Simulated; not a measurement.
Saddle point of C3H5F, singlet (C₃H₅F (C=C(C)F) → C₃H₅F (C=C(C)F); bonds formed: H1–C5; bonds broken: H1–C2), PBE0-D4/def2-TZVP structure:

```xyz
9
angstrom
H -0.3811 -0.9362 -0.3503
C 0.8250 -0.2210 -0.7999
C 0.2202 0.5410 0.2024
F 0.6944 1.7060 0.6383
C -0.9400 -0.0615 0.6942
H 1.9085 -0.2578 -0.9190
H 0.2813 -0.3113 -1.7366
H -0.8090 -0.9854 1.2514
H -1.7992 0.5262 1.0195
```

Energies are electronic, without zero-point energy. Barriers and step energies count from the start structure reached by relaxing down the imaginary mode; all methods use the PBE0-D4 structures, on which another method's saddle can fall below an end. Basis: def2-TZVPP, with def2-QZVPP for the basis limit; cores frozen in the correlated methods. B3LYP uses VWN-RPA correlation. Extrapolation: Hartree–Fock as exp(−7.88 √X), correlation as X^−2.97.

| method | barrier (kJ/mol) | step energy (kJ/mol) |
| --- | --- | --- |
| SPW92 | ? | 0.0 |
| PBE-D4 | 302.3 | 0.0 |
| BLYP-D4 | ? | 0.0 |
| r2SCAN-D4 | 325.2 | 0.0 |
| B97M-V | 337.2 | 0.0 |
| PBE0-D4 | 326.9 | 0.0 |
| B3LYP-D4 | 338.1 | 0.0 |
| r2SCAN0-D4 | 340.8 | 0.0 |
| BHLYP-D4 | 368.4 | 0.0 |
| CAM-B3LYP-D4 | 347.6 | 0.0 |
| wB97X-V | 346.9 | 0.0 |
| wB97M-V | ? | 0.0 |
| B2PLYP | 343.0 | 0.0 |
| PBE-QIDH | 343.3 | 0.0 |
| RPA on PBE | 341.2 | 0.0 |
| HF | 419.1 | 0.0 |
| MP2 | 337.1 | 0.0 |
| CCSD | 359.2 | 0.0 |
| CCSD(T) | 344.5 | 0.0 |

Task: Fill in the withheld barriers. (An estimate is asked for; the value comes from the calculation.)

Result: The calculation gives: SPW92 285.3; BLYP-D4 319.0; wB97M-V 338.4 kJ/mol. Each is the energy of the saddle less that of the start structure, by the same method.

For comparison, the barrier by CCSD(T) at an estimated basis limit (MP2 extrapolated from triple and quadruple zeta, plus CCSD(T) − MP2 in triple zeta) is 343.5 kJ/mol.

No T1 diagnostic of these runs exceeds 0.013. The restricted Hartree–Fock reference is unstable towards an unrestricted one at one or more of these structures.

For scale, one of the runs: CCSD(T)/def2-TZVPP, 194 basis functions, launched by `dft run in.yaml --threads 2 --pin off --events-out ev --progress --plain --max-ram 4352MiB`. Hardware: 2 CPU threads of an Intel Xeon Platinum 8488C, shared host. Wall time 48 s; peak host memory 2.4 GiB.
